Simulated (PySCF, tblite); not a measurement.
# C2H2Si: diradical character, part 3 of 4

tblite 0.8.0 and PySCF 2.14.0. Atoms count from 0. The steps go on from the part before.

### 15 Diradical character: CASSCF and SC-NEVPT2/def2-TZVP (6,6), geometry of multiplicity 1

What the job is given:

```
{"job": {"kind": "cas", "basis": "def2-TZVP", "active": "natural", "max": 8}, "charge": 0, "high_spin_multiplicity": 3}
Si     1.615172    -0.584743    -0.506704
C     -0.104361    -0.188025     0.011478
C     -1.280780    -0.089971     0.339463
H      2.100332     0.863086    -0.378468
H     -2.313118     0.005359     0.628661
```

Level: CASSCF and SC-NEVPT2/def2-TZVP spin states, gas phase.

Log:

```text
start orbitals: natural orbitals of the high-spin HF determinant (converged)
active space: 6 electrons in 6 orbitals, 11 closed; orbitals optimised for multiplicities 3 1
macro   0  E = -365.7976217244  dE =  0.000e+00  |g| = 1.688e-01
macro   1  E = -365.8053795600  dE = -7.758e-03  |g| = 4.976e-02
macro   2  E = -365.8064560954  dE = -1.077e-03  |g| = 1.673e-02
macro   3  E = -365.8065392767  dE = -8.318e-05  |g| = 6.698e-03
macro   4  E = -365.8065635364  dE = -2.426e-05  |g| = 2.408e-03
macro   5  E = -365.8065653574  dE = -1.821e-06  |g| = 1.225e-03
macro   6  E = -365.8065658632  dE = -5.057e-07  |g| = 3.543e-04
macro   7  E = -365.8065659284  dE = -6.524e-08  |g| = 1.905e-04
CASSCF converged, mean energy = -365.8065659284
2S+1 = 3  root 0  E(CAS) = -365.78303587  E(NEVPT2) = -366.08163496  occupations 1.936 1.933 1.001 1.000 0.066 0.064
2S+1 = 3  root 1  E(CAS) = -365.62689729  E(NEVPT2) = -365.97940719  occupations 1.933 1.860 1.067 0.929 0.149 0.062
2S+1 = 1  root 0  E(CAS) = -365.83009598  E(NEVPT2) = -366.13578200  occupations 1.937 1.933 1.896 0.109 0.066 0.059
2S+1 = 1  root 1  E(CAS) = -365.66722219  E(NEVPT2) = -366.03058423  occupations 1.931 1.930 1.005 1.002 0.069 0.062
2S+1 = 1  root 2  E(CAS) = -365.60559159  E(NEVPT2) = -365.96135774  occupations 1.792 1.673 1.170 1.087 0.151 0.128
D(spin-spin) = -0.2366 cm-1, E/D = 0.178
D(spin-orbit) = -0.2386 cm-1, D(total) = 0.1763 cm-1, E/D = 0.110
```

Run time: 1.8 s. Hardware: 1 thread of Arm Neoverse V2, shared host; peak memory 0.39 GiB.

In short:

```
                   quantity           value
low less high spin (NEVPT2)  -34.0 kcal/mol
         diradical index y0            0.11
               zero-field D      0.176 cm⁻¹
```

### 16 Diradical character: CASSCF and SC-NEVPT2/def2-TZVP (4,4), geometry of multiplicity 1

What the job is given:

```
{"job": {"kind": "cas", "basis": "def2-TZVP", "active": "natural", "max": 4, "thr": 0.006, "orbitals": "high"}, "charge": 0, "high_spin_multiplicity": 3}
Si     1.615172    -0.584743    -0.506704
C     -0.104361    -0.188025     0.011478
C     -1.280780    -0.089971     0.339463
H      2.100332     0.863086    -0.378468
H     -2.313118     0.005359     0.628661
```

Method: CASSCF and SC-NEVPT2/def2-TZVP spin states, gas phase.

Log:

```text
start orbitals: natural orbitals of the high-spin HF determinant (converged)
active space: 4 electrons in 4 orbitals, 12 closed; orbitals optimised for multiplicities 3
macro   0  E = -365.7374006088  dE =  0.000e+00  |g| = 7.514e-02
macro   1  E = -365.7401186555  dE = -2.718e-03  |g| = 3.077e-02
macro   2  E = -365.7406718315  dE = -5.532e-04  |g| = 1.075e-02
macro   3  E = -365.7407145617  dE = -4.273e-05  |g| = 5.069e-03
macro   4  E = -365.7407293613  dE = -1.480e-05  |g| = 1.750e-03
macro   5  E = -365.7407306601  dE = -1.299e-06  |g| = 9.775e-04
macro   6  E = -365.7407313633  dE = -7.031e-07  |g| = 3.937e-04
macro   7  E = -365.7407317460  dE = -3.827e-07  |g| = 5.982e-04
macro   8  E = -365.7407329312  dE = -1.185e-06  |g| = 1.352e-03
macro   9  E = -365.7407349994  dE = -2.068e-06  |g| = 2.166e-03
macro  10  E = -365.7407397354  dE = -4.736e-06  |g| = 3.229e-03
macro  11  E = -365.7407480434  dE = -8.308e-06  |g| = 4.665e-03
...
macro  37  E = -365.7413390242  dE = -1.123e-05  |g| = 3.329e-03
macro  38  E = -365.7413503875  dE = -1.136e-05  |g| = 2.940e-03
macro  39  E = -365.7413592154  dE = -8.828e-06  |g| = 1.947e-03
macro  40  E = -365.7413631577  dE = -3.942e-06  |g| = 1.522e-03
macro  41  E = -365.7413662804  dE = -3.123e-06  |g| = 1.331e-03
macro  42  E = -365.7413674916  dE = -1.211e-06  |g| = 8.114e-04
macro  43  E = -365.7413688560  dE = -1.364e-06  |g| = 4.865e-04
macro  44  E = -365.7413690687  dE = -2.127e-07  |g| = 4.292e-04
macro  45  E = -365.7413693741  dE = -3.054e-07  |g| = 1.973e-04
macro  46  E = -365.7413694066  dE = -3.245e-08  |g| = 1.149e-04
CASSCF converged, mean energy = -365.7413694066
2S+1 = 3  root 0  E(CAS) = -365.74136941  E(NEVPT2) = -366.08906160  occupations 1.933 1.001 1.000 0.066
2S+1 = 3  root 1  E(CAS) = -365.54972251  E(NEVPT2) = -365.94648065  occupations 1.711 1.023 0.982 0.284
2S+1 = 1  root 0  E(CAS) = -365.77249629  E(NEVPT2) = -366.13831104  occupations 1.939 1.908 0.090 0.063
2S+1 = 1  root 1  E(CAS) = -365.63628494  E(NEVPT2) = -366.03831689  occupations 1.931 1.002 0.999 0.069
2S+1 = 1  root 2  E(CAS) = -365.55301155  E(NEVPT2) = -365.94433259  occupations 1.680 1.039 1.000 0.281
D(spin-spin) = -0.2122 cm-1, E/D = 0.249
D(spin-orbit) = -0.2967 cm-1, D(total) = 0.1756 cm-1, E/D = 0.091
```

Run time: 2.2 s. Hardware: 1 thread of Arm Neoverse V2, shared host; peak memory 0.39 GiB.

J and the spin gap of this run are not to be taken as properties: the orbitals were optimised for multiplicity 3 alone, so the other state lies too high.

### 17 Diradical character: HF/def2-TZVP, geometry of multiplicity 1

What the job is given:

```
{"job": {"kind": "bs", "xc": "HF", "basis": "def2-TZVP", "rks": true, "grid": 1}, "charge": 0, "high_spin_multiplicity": 3}
Si     1.615172    -0.584743    -0.506704
C     -0.104361    -0.188025     0.011478
C     -1.280780    -0.089971     0.339463
H      2.100332     0.863086    -0.378468
H     -2.313118     0.005359     0.628661
```

Method: HF/def2-TZVP high-spin, broken-symmetry and restricted single points, gas phase.

Log:

```text
high-spin state, multiplicity 3
final grid: 45088 points
cycle   1  E = -365.6479130641  dE =  2.097e-01  |g| = 2.187e-01  |ddm| = 1.423e+00
cycle   2  E = -365.7018853146  dE = -5.397e-02  |g| = 8.825e-02  |ddm| = 3.771e-01
cycle   3  E = -365.7143921405  dE = -1.251e-02  |g| = 5.310e-02  |ddm| = 2.408e-01
cycle   4  E = -365.7191982614  dE = -4.806e-03  |g| = 2.693e-02  |ddm| = 1.185e-01
cycle   5  E = -365.7211488474  dE = -1.951e-03  |g| = 1.613e-02  |ddm| = 7.791e-02
cycle   6  E = -365.7219974089  dE = -8.486e-04  |g| = 1.065e-02  |ddm| = 5.101e-02
cycle   7  E = -365.7224700821  dE = -4.727e-04  |g| = 8.022e-03  |ddm| = 3.180e-02
cycle   8  E = -365.7228554117  dE = -3.853e-04  |g| = 6.198e-03  |ddm| = 2.736e-02
cycle   9  E = -365.7231689595  dE = -3.135e-04  |g| = 4.724e-03  |ddm| = 2.835e-02
cycle  10  E = -365.7233982046  dE = -2.292e-04  |g| = 2.998e-03  |ddm| = 2.909e-02
cycle  11  E = -365.7234891021  dE = -9.090e-05  |g| = 1.642e-03  |ddm| = 2.080e-02
cycle  12  E = -365.7235124989  dE = -2.340e-05  |g| = 7.030e-04  |ddm| = 1.217e-02
cycle  13  E = -365.7235156515  dE = -3.153e-06  |g| = 3.736e-04  |ddm| = 4.449e-03
cycle  14  E = -365.7235163049  dE = -6.534e-07  |g| = 1.790e-04  |ddm| = 1.523e-03
cycle  15  E = -365.7235164599  dE = -1.550e-07  |g| = 9.053e-05  |ddm| = 7.001e-04
cycle  16  E = -365.7235164952  dE = -3.535e-08  |g| = 5.019e-05  |ddm| = 3.278e-04
cycle  17  E = -365.7235165069  dE = -1.164e-08  |g| = 2.218e-05  |ddm| = 2.097e-04
cycle  18  E = -365.7235165088  dE = -1.974e-09  |g| = 1.258e-05  |ddm| = 7.555e-05
converged SCF energy = -365.7235165088

broken-symmetry state, M_S = 0, start: spins of the second site flipped
final grid: 21720 points
cycle   1  E = -365.7304499422  dE = -3.913e-02  |g| = 6.218e-02  |ddm| = 3.565e-01
cycle   2  E = -365.7422268907  dE = -1.178e-02  |g| = 3.623e-02  |ddm| = 1.755e-01
cycle   3  E = -365.7489357536  dE = -6.709e-03  |g| = 1.844e-02  |ddm| = 1.618e-01
cycle   4  E = -365.7503843794  dE = -1.449e-03  |g| = 1.260e-02  |ddm| = 5.868e-02
cycle   5  E = -365.7515723995  dE = -1.188e-03  |g| = 5.508e-03  |ddm| = 9.067e-02
cycle   6  E = -365.7517738564  dE = -2.015e-04  |g| = 2.960e-03  |ddm| = 4.612e-02
cycle   7  E = -365.7518108888  dE = -3.703e-05  |g| = 1.506e-03  |ddm| = 1.936e-02
cycle   8  E = -365.7518241504  dE = -1.326e-05  |g| = 7.155e-04  |ddm| = 1.609e-02
cycle   9  E = -365.7518262070  dE = -2.057e-06  |g| = 4.636e-04  |ddm| = 3.530e-03
cycle  10  E = -365.7518274467  dE = -1.240e-06  |g| = 2.918e-04  |ddm| = 2.447e-03
cycle  11  E = -365.7518279857  dE = -5.389e-07  |g| = 2.013e-04  |ddm| = 1.062e-03
cycle  12  E = -365.7518283704  dE = -3.847e-07  |g| = 1.124e-04  |ddm| = 1.204e-03
cycle  13  E = -365.7518285077  dE = -1.373e-07  |g| = 4.868e-05  |ddm| = 9.546e-04
cycle  14  E = -365.7518285244  dE = -1.673e-08  |g| = 2.353e-05  |ddm| = 3.484e-04
cycle  15  E = -365.7518285269  dE = -2.510e-09  |g| = 1.438e-05  |ddm| = 1.084e-04
converged SCF energy = -365.7518285269

<S^2> high spin = 2.2124, broken symmetry = 0.3607
E(HS) - E(BS) = 6213.77 cm-1
J_noodleman = -6213.77 cm-1
J_unprojected = -3106.88 cm-1
J_yamaguchi = -3355.82 cm-1

restricted closed-shell singlet
final grid: 21720 points
cycle   1  E = -365.7480783738  dE = -1.087e-02  |g| = 4.093e-02  |ddm| = 9.314e-01
cycle   2  E = -365.7487988099  dE = -7.204e-04  |g| = 1.850e-02  |ddm| = 1.333e-01
cycle   3  E = -365.7489584896  dE = -1.597e-04  |g| = 9.811e-03  |ddm| = 3.616e-02
cycle   4  E = -365.7490390452  dE = -8.056e-05  |g| = 5.135e-03  |ddm| = 2.948e-02
cycle   5  E = -365.7490731687  dE = -3.412e-05  |g| = 2.861e-03  |ddm| = 1.612e-02
cycle   6  E = -365.7490918410  dE = -1.867e-05  |g| = 8.165e-04  |ddm| = 1.241e-02
cycle   7  E = -365.7490931865  dE = -1.345e-06  |g| = 2.526e-04  |ddm| = 4.475e-03
cycle   8  E = -365.7490932712  dE = -8.478e-08  |g| = 6.141e-05  |ddm| = 2.258e-03
cycle   9  E = -365.7490932756  dE = -4.384e-09  |g| = 1.118e-05  |ddm| = 3.004e-04
converged SCF energy = -365.7490932756
```

It took 1.4 s on 1 thread of Arm Neoverse V2, shared host; peak memory 0.39 GiB.

The high-spin determinant is itself spin-contaminated (⟨S²⟩ 2.21 against 2.00), which the projection doesn't allow for.

J and the spin gap of this run are not to be taken as properties: the broken-symmetry state has ⟨S²⟩ 0.36 where antiparallel sites give about 1.0, so the electrons meant to stay apart are largely paired.

In short:

```
                   quantity           value
closed shell less high spin  -16.0 kcal/mol
```

### 18 Diradical character: PBE0/def2-TZVP, geometry of multiplicity 1

What the job is given:

```
{"job": {"kind": "bs", "xc": "PBE0", "basis": "def2-TZVP", "rks": true, "grid": 1}, "charge": 0, "high_spin_multiplicity": 3}
Si     1.615172    -0.584743    -0.506704
C     -0.104361    -0.188025     0.011478
C     -1.280780    -0.089971     0.339463
H      2.100332     0.863086    -0.378468
H     -2.313118     0.005359     0.628661
```

Method: PBE0/def2-TZVP high-spin, broken-symmetry and restricted single points, gas phase.

Log:

```text
high-spin state, multiplicity 3
final grid: 21720 points
cycle   1  E = -366.5412310963  dE = -2.112e-02  |g| = 4.096e-02  |ddm| = 4.211e-01
cycle   2  E = -366.5436002034  dE = -2.369e-03  |g| = 2.733e-02  |ddm| = 9.991e-02
cycle   3  E = -366.5444159679  dE = -8.158e-04  |g| = 1.430e-02  |ddm| = 4.187e-02
cycle   4  E = -366.5448754525  dE = -4.595e-04  |g| = 1.126e-02  |ddm| = 2.888e-02
cycle   5  E = -366.5451018480  dE = -2.264e-04  |g| = 6.769e-03  |ddm| = 2.252e-02
cycle   6  E = -366.5451661997  dE = -6.435e-05  |g| = 4.313e-03  |ddm| = 1.267e-02
cycle   7  E = -366.5451856277  dE = -1.943e-05  |g| = 1.032e-03  |ddm| = 5.451e-03
cycle   8  E = -366.5451910594  dE = -5.432e-06  |g| = 4.668e-04  |ddm| = 5.302e-03
cycle   9  E = -366.5451916115  dE = -5.520e-07  |g| = 1.828e-04  |ddm| = 1.797e-03
cycle  10  E = -366.5451917145  dE = -1.030e-07  |g| = 7.781e-05  |ddm| = 7.439e-04
cycle  11  E = -366.5451917336  dE = -1.912e-08  |g| = 2.461e-05  |ddm| = 4.455e-04
cycle  12  E = -366.5451917346  dE = -9.952e-10  |g| = 1.546e-05  |ddm| = 6.909e-05
converged SCF energy = -366.5451917346

broken-symmetry state, M_S = 0, start: spins of the second site flipped
final grid: 21720 points
cycle   1  E = -366.5775250404  dE = -4.710e-02  |g| = 5.135e-02  |ddm| = 5.092e-01
cycle   2  E = -366.5838172434  dE = -6.292e-03  |g| = 2.556e-02  |ddm| = 2.417e-01
cycle   3  E = -366.5852559552  dE = -1.439e-03  |g| = 3.096e-02  |ddm| = 7.789e-02
cycle   4  E = -366.5863752132  dE = -1.119e-03  |g| = 1.387e-02  |ddm| = 4.225e-02
cycle   5  E = -366.5872317292  dE = -8.565e-04  |g| = 9.566e-03  |ddm| = 6.241e-02
cycle   6  E = -366.5880024294  dE = -7.707e-04  |g| = 5.406e-03  |ddm| = 8.070e-02
cycle   7  E = -366.5884957474  dE = -4.933e-04  |g| = 2.829e-03  |ddm| = 8.960e-02
cycle   8  E = -366.5886630387  dE = -1.673e-04  |g| = 1.504e-03  |ddm| = 5.662e-02
cycle   9  E = -366.5887416408  dE = -7.860e-05  |g| = 8.804e-04  |ddm| = 5.017e-02
cycle  10  E = -366.5887606060  dE = -1.897e-05  |g| = 4.983e-04  |ddm| = 2.553e-02
cycle  11  E = -366.5887653133  dE = -4.707e-06  |g| = 1.911e-04  |ddm| = 1.389e-02
cycle  12  E = -366.5887661363  dE = -8.229e-07  |g| = 8.720e-05  |ddm| = 5.941e-03
cycle  13  E = -366.5887661960  dE = -5.974e-08  |g| = 8.244e-05  |ddm| = 8.752e-04
cycle  14  E = -366.5887662574  dE = -6.141e-08  |g| = 5.479e-05  |ddm| = 1.335e-03
cycle  15  E = -366.5887662789  dE = -2.150e-08  |g| = 1.862e-05  |ddm| = 8.644e-04
cycle  16  E = -366.5887662844  dE = -5.442e-09  |g| = 6.179e-06  |ddm| = 6.861e-04
converged SCF energy = -366.5887662844

<S^2> high spin = 2.0197, broken symmetry = 0.0000
E(HS) - E(BS) = 9563.51 cm-1
J_noodleman = -9563.51 cm-1
J_unprojected = -4781.75 cm-1
J_yamaguchi = -4735.06 cm-1

restricted closed-shell singlet
final grid: 21720 points
cycle   1  E = -366.5874172927  dE = -6.113e-03  |g| = 6.145e-02  |ddm| = 9.147e-01
cycle   2  E = -366.5866507806  dE =  7.665e-04  |g| = 8.213e-02  |ddm| = 2.759e-01
cycle   3  E = -366.5885095957  dE = -1.859e-03  |g| = 3.101e-02  |ddm| = 7.874e-02
cycle   4  E = -366.5887491962  dE = -2.396e-04  |g| = 7.921e-03  |ddm| = 3.195e-02
cycle   5  E = -366.5887657547  dE = -1.656e-05  |g| = 1.078e-03  |ddm| = 6.262e-03
cycle   6  E = -366.5887662321  dE = -4.773e-07  |g| = 2.829e-04  |ddm| = 1.966e-03
cycle   7  E = -366.5887662815  dE = -4.941e-08  |g| = 7.577e-05  |ddm| = 8.142e-04
cycle   8  E = -366.5887662844  dE = -2.960e-09  |g| = 8.996e-06  |ddm| = 1.325e-04
converged SCF energy = -366.5887662844
```

Wall time 4.9 s (1 thread of Arm Neoverse V2, shared host); peak memory 0.39 GiB.

The broken-symmetry state collapsed to a closed shell, so its J has no meaning.

From this job:

```
                   quantity           value
closed shell less high spin  -27.3 kcal/mol
```

### 19 Diradical character: r2SCAN/def2-TZVP, geometry of multiplicity 1

What the job is given:

```
{"job": {"kind": "bs", "xc": "r2SCAN", "basis": "def2-TZVP", "rks": true, "grid": 2}, "charge": 0, "high_spin_multiplicity": 3}
Si     1.615172    -0.584743    -0.506704
C     -0.104361    -0.188025     0.011478
C     -1.280780    -0.089971     0.339463
H      2.100332     0.863086    -0.378468
H     -2.313118     0.005359     0.628661
```

With the program's defaults for keys left out, this is: r2SCAN/def2-TZVP high-spin, broken-symmetry and restricted single points, gas phase.

Log:

```text
high-spin state, multiplicity 3
final grid: 45088 points
cycle   1  E = -366.6924037790  dE = -2.195e-02  |g| = 4.199e-02  |ddm| = 4.421e-01
cycle   2  E = -366.6939226966  dE = -1.519e-03  |g| = 3.601e-02  |ddm| = 1.201e-01
cycle   3  E = -366.6948767062  dE = -9.540e-04  |g| = 2.148e-02  |ddm| = 5.738e-02
cycle   4  E = -366.6951550206  dE = -2.783e-04  |g| = 1.609e-02  |ddm| = 2.148e-02
cycle   5  E = -366.6954597407  dE = -3.047e-04  |g| = 7.324e-03  |ddm| = 2.793e-02
cycle   6  E = -366.6955438965  dE = -8.416e-05  |g| = 4.955e-03  |ddm| = 1.875e-02
cycle   7  E = -366.6955657087  dE = -2.181e-05  |g| = 1.136e-03  |ddm| = 6.968e-03
cycle   8  E = -366.6955681517  dE = -2.443e-06  |g| = 6.828e-04  |ddm| = 3.870e-03
cycle   9  E = -366.6955686789  dE = -5.272e-07  |g| = 1.399e-04  |ddm| = 2.008e-03
cycle  10  E = -366.6955687205  dE = -4.160e-08  |g| = 5.047e-05  |ddm| = 5.682e-04
cycle  11  E = -366.6955687262  dE = -5.679e-09  |g| = 2.259e-05  |ddm| = 1.776e-04
converged SCF energy = -366.6955687262

broken-symmetry state, M_S = 0, start: spins of the second site flipped
final grid: 45088 points
cycle   1  E = -366.7276176569  dE = -4.804e-02  |g| = 6.427e-02  |ddm| = 6.330e-01
cycle   2  E = -366.7295004659  dE = -1.883e-03  |g| = 5.040e-02  |ddm| = 2.532e-01
cycle   3  E = -366.7298560583  dE = -3.556e-04  |g| = 5.713e-02  |ddm| = 1.171e-01
cycle   4  E = -366.7318588671  dE = -2.003e-03  |g| = 1.536e-02  |ddm| = 4.142e-02
cycle   5  E = -366.7321271937  dE = -2.683e-04  |g| = 7.932e-03  |ddm| = 2.695e-02
cycle   6  E = -366.7323600820  dE = -2.329e-04  |g| = 4.213e-03  |ddm| = 3.689e-02
cycle   7  E = -366.7325396612  dE = -1.796e-04  |g| = 2.468e-03  |ddm| = 4.540e-02
cycle   8  E = -366.7326446961  dE = -1.050e-04  |g| = 1.540e-03  |ddm| = 4.893e-02
cycle   9  E = -366.7326809107  dE = -3.621e-05  |g| = 8.662e-04  |ddm| = 3.086e-02
cycle  10  E = -366.7327011486  dE = -2.024e-05  |g| = 4.669e-04  |ddm| = 3.330e-02
cycle  11  E = -366.7327065325  dE = -5.384e-06  |g| = 2.129e-04  |ddm| = 1.877e-02
cycle  12  E = -366.7327084104  dE = -1.878e-06  |g| = 1.250e-04  |ddm| = 1.295e-02
cycle  13  E = -366.7327087614  dE = -3.510e-07  |g| = 1.001e-04  |ddm| = 4.059e-03
cycle  14  E = -366.7327090715  dE = -3.101e-07  |g| = 4.406e-05  |ddm| = 5.127e-03
cycle  15  E = -366.7327092021  dE = -1.306e-07  |g| = 3.686e-05  |ddm| = 3.519e-03
cycle  16  E = -366.7327092602  dE = -5.812e-08  |g| = 3.038e-05  |ddm| = 2.524e-03
cycle  17  E = -366.7327092903  dE = -3.002e-08  |g| = 1.180e-05  |ddm| = 2.412e-03
cycle  18  E = -366.7327092970  dE = -6.706e-09  |g| = 5.324e-06  |ddm| = 1.592e-03
converged SCF energy = -366.7327092970

<S^2> high spin = 2.0249, broken symmetry = 0.0198
E(HS) - E(BS) = 8151.41 cm-1
J_noodleman = -8151.41 cm-1
J_unprojected = -4075.71 cm-1
J_yamaguchi = -4065.36 cm-1

restricted closed-shell singlet
final grid: 45088 points
cycle   1  E = -366.7297249568  dE = -5.210e-03  |g| = 8.533e-02  |ddm| = 7.642e-01
cycle   2  E = -366.7229447079  dE =  6.780e-03  |g| = 1.648e-01  |ddm| = 3.914e-01
cycle   3  E = -366.7315896382  dE = -8.645e-03  |g| = 6.251e-02  |ddm| = 1.594e-01
cycle   4  E = -366.7326271065  dE = -1.037e-03  |g| = 1.685e-02  |ddm| = 6.573e-02
cycle   5  E = -366.7327035756  dE = -7.647e-05  |g| = 1.952e-03  |ddm| = 1.394e-02
cycle   6  E = -366.7327047297  dE = -1.154e-06  |g| = 6.280e-04  |ddm| = 3.581e-03
cycle   7  E = -366.7327048946  dE = -1.649e-07  |g| = 9.378e-05  |ddm| = 1.234e-03
cycle   8  E = -366.7327048980  dE = -3.454e-09  |g| = 1.179e-05  |ddm| = 2.790e-04
converged SCF energy = -366.7327048980
```

It took 18 s on 1 thread of Arm Neoverse V2, shared host; peak memory 0.39 GiB.

The broken-symmetry state collapsed to a closed shell, so its J has no meaning.

Key values:

```
                   quantity           value
closed shell less high spin  -23.3 kcal/mol
```

[end of part 3 of 4]
